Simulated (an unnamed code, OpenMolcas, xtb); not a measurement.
## Redistribution: C3H6O + C2H2O → C2H4O2 + C3H4

Species: C3H6O (acetone) `CC(C)=O`, singlet; C2H2O (ethynol) `C#CO`, singlet; C2H4O2 (acetic acid) `CC(=O)O`, singlet; C3H4 (propyne) `C#CC`, singlet. The partners trade CH3 for OH; both sit on C, so the bond types are kept.

Shapes, held fixed at every level: PBE0-D4/def2-TZVP. Flexible molecules stand in one conformer, not always the lowest. Programs: unnamed code, OpenMolcas 26.06, xtb 6.7.1. The zero-point and thermal change to 298 K, harmonic and unscaled (PBE0-D4/def2-TZVP), is +3.9 kJ/mol.

Q: Estimate the reaction enthalpy at 298 K.

A: From tabulated heats of formation (Active Thermochemical Tables, CRC Handbook of Chemistry and Physics), ΔH(298 K) = -123.0 kJ/mol. Nearest: B3LYP/6-31G* (Cartesian functions) (-0.1); farthest: GFN0-xTB (+55.0). 8 of 9 levels lie within 10 kJ/mol. The CBS estimate extrapolates MP2 from def2-TZVPP and def2-QZVPP and adds CCSD(T) − MP2 in the triple-zeta set, cores frozen.

```csv
level,kind,ΔH (kJ/mol),computed − measured
GFN0-xTB,semi-empirical,-68.0,+55.0
r2SCAN-D4/def2-TZVPP,meta-GGA,-123.1,-0.1
B3LYP/6-31G* (Cartesian functions),global hybrid,-123.1,-0.1
BHLYP-D4/def2-TZVPP,global hybrid,-120.6,+2.4
wB97X-V/def2-TZVPP,range-separated hybrid,-119.8,+3.2
MP2/def2-SVP,perturbation theory,-126.7,-3.7
CCSD/def2-SVP,coupled cluster or CI,-122.5,+0.5
CCSD(T)/def2-TZVPP,coupled cluster or CI,-121.5,+1.5
CCSD(T)/CBS estimate,coupled cluster or CI,-121.0,+2.0
```

Hardware: 60 of the runs behind this, on 1 to 4 threads of various AMD EPYC, Arm Neoverse and Intel Xeon processors (where recorded). The unnamed code was a development build.
